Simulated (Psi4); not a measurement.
# [CF3]+ (SMILES F[C+](F)F) at wB97X-D/def2-SVPD (sweep point 2)

What is the energy change on altering one bond length of [CF3]+ at wB97X-D/def2-SVPD (sweep point 2)? 

The calculation is run with Psi4 1.11.

### 1 Starting point

[CF3]+: 4 atoms, total charge +1, spin state singlet. SMILES: `F[C+](F)F`. The shape is that of a PBE0-D4/def2-TZVP optimisation.

Bond lengths: F1–C2 1.230 Å, C2–F3 1.230 Å, C2–F4 1.230 Å. Angles: F1–C2–F3 120.0°, F1–C2–F4 120.0°, F3–C2–F4 120.0°.

### 2 The energy at wB97X-D/def2-SVPD (sweep point 2)

Contents of cf3.dat:

```
memory 1.6 GB

molecule mol {
  1 1
  F      0.698600    -0.114600     1.005400
  C      0.000000     0.000000     0.000000
  F     -0.609500    -0.973400    -0.439400
  F     -0.089000     1.088000    -0.566000
  symmetry c1
}

set globals {
  basis                def2-SVPD
  puream               true
  scf_type             pk
  dft_radial_points    99
  dft_spherical_points 590
}

E = energy("wb97x-d")
```

Run with:

```sh
$ psi4 cf3.dat cf3.out -n 1
```

cf3.out (excerpt; [...] marks lines left out):

```text
[...]
  Running in c1 symmetry.
[...]
  Nuclear repulsion =  130.092792016670501
[...]
  Multiplicity = 1
[...]
  Nalpha       = 16
  Nbeta        = 16
[...]
    Number of basis functions: 89
[...]
   @RKS iter   1:  -336.79082561556504    5.89985e-01   5.89302e-03 DIIS/ADIIS
[...]
   @RKS iter   6:  -336.89748718561998   -1.47747e-07   9.44324e-07 DIIS
[...]
    Orbital Energies [Eh]
    ---------------------
    Doubly Occupied:
       1A    -25.257020     2A    -25.257017     3A    -25.256818
       4A    -10.980529     5A     -1.837320     6A     -1.743483
       7A     -1.743479     8A     -1.149178     9A     -1.090244
      10A     -1.090240    11A     -1.055514    12A     -0.934943
      13A     -0.934934    14A     -0.918276    15A     -0.918273
      16A     -0.879516
[...]
  @RKS Final Energy:  -336.89748718561998
   => Energetics <=
    Nuclear Repulsion Energy =            130.0927920166705007
    One-Electron Energy =                -714.2178050460086070
    Two-Electron Energy =                 273.0341570691875859
    DFT Exchange-Correlation Energy =     -25.8064720521390818
    Empirical Dispersion Energy =          -0.0001591733303658
    VV10 Nonlocal Energy =                  0.0000000000000000
    Total Energy =                       -336.8974871856199798
[...]
 Multipole Moments:
 ------------------------------------------------------------------------------------
     Multipole            Electronic (a.u.)      Nuclear  (a.u.)        Total (a.u.)
 ------------------------------------------------------------------------------------
 L = 1.  Multiply by 2.5417464519 to convert [e a0] to [Debye]
 Dipole X            :         -0.0000281           -0.0000164           -0.0000445
 Dipole Y            :          0.0000167            0.0000000            0.0000167
 Dipole Z            :          0.0000052            0.0000000            0.0000052
 Magnitude           :                                                    0.0000479
[...]
```

Wall time 7.5 s (1 thread of Intel Xeon Platinum 8488C (Sapphire Rapids), shared host); peak memory 0.94 GiB.

### 3 The distorted shape, same level

Contents of calc.dat:

```
memory 1.6 GB

molecule {
  1 1
  F      1.047926    -0.171904     1.508138
  C      0.000000     0.000000     0.000000
  F     -0.609500    -0.973400    -0.439400
  F     -0.089000     1.088000    -0.566000
  symmetry c1
}

set basis def2-SVPD
set reference rks
set puream true
set scf_type pk
set dft_radial_points 99
set dft_spherical_points 590

e, wfn = energy("wb97x-d", return_wfn=True)
```

Run with:

```sh
$ psi4 calc.dat calc.out -n 1
```

calc.out (excerpt; [...] marks lines left out):

```text
[...]
  Running in c1 symmetry.
[...]
  Nuclear repulsion =  114.082768816905656
[...]
  Multiplicity = 1
[...]
  Nalpha       = 16
  Nbeta        = 16
[...]
    Number of basis functions: 89
[...]
   @RKS iter   1:  -336.49592036510199    2.37427e-01   7.72418e-03 ADIIS/DIIS
[...]
   @RKS iter  10:  -336.74727283188003   -2.49624e-08   2.21322e-07 DIIS
[...]
    Orbital Energies [Eh]
    ---------------------
    Doubly Occupied:
       1A    -25.302366     2A    -25.302273     3A    -25.161160
       4A    -11.004080     5A     -1.840688     6A     -1.773703
       7A     -1.520885     8A     -1.170482     9A     -1.099880
      10A     -1.048015    11A     -1.045740    12A     -0.950011
      13A     -0.934347    14A     -0.850149    15A     -0.789685
      16A     -0.787929
[...]
  @RKS Final Energy:  -336.74727283188003
   => Energetics <=
    Nuclear Repulsion Energy =            114.0827688169056557
    One-Electron Energy =                -682.9537450932754155
    Two-Electron Energy =                 257.7323749482123389
    DFT Exchange-Correlation Energy =     -25.6082727128276382
    Empirical Dispersion Energy =          -0.0003987908949689
    VV10 Nonlocal Energy =                  0.0000000000000000
    Total Energy =                       -336.7472728318800250
[...]
 Multipole Moments:
 ------------------------------------------------------------------------------------
     Multipole            Electronic (a.u.)      Nuclear  (a.u.)        Total (a.u.)
 ------------------------------------------------------------------------------------
 L = 1.  Multiply by 2.5417464519 to convert [e a0] to [Debye]
 Dipole X            :         -0.4097726           -0.0573314           -0.4671040
 Dipole Y            :          0.0672281            0.0094020            0.0766301
 Dipole Z            :         -0.5897077           -0.0824857           -0.6721934
 Magnitude           :                                                    0.8221328
[...]
```

Wall time 9 s (1 thread of Intel Xeon Platinum 8488C (Sapphire Rapids), shared host); peak memory 0.91 GiB.

### 4 Summary of results

Level: wB97X-D/def2-SVPD (sweep point 2).

| quantity | value |
| --- | --- |
| first shape: total energy | -336.89749 Eh |
| first shape: HOMO energy | -23.93 eV |
| first shape: LUMO energy | -8.64 eV |
| first shape: HOMO–LUMO gap | 15.30 eV |
| first shape: dispersion energy | -0.42 kJ/mol |
| distorted shape: total energy | -336.74727 Eh |
| distorted shape: HOMO energy | -21.44 eV |
| distorted shape: LUMO energy | -10.91 eV |
| distorted shape: HOMO–LUMO gap | 10.53 eV |
| distorted shape: dispersion energy | -1.05 kJ/mol |
| energy change with the F1–C2 bond stretched from 1.230 to 1.844 Å | 4.088 eV |

**Reading.** With the F1–C2 bond stretched from 1.230 to 1.844 Å the energy rises by 4.09 eV (394 kJ/mol). The first shape isn't relaxed at this level, so the change isn't measured from a minimum.
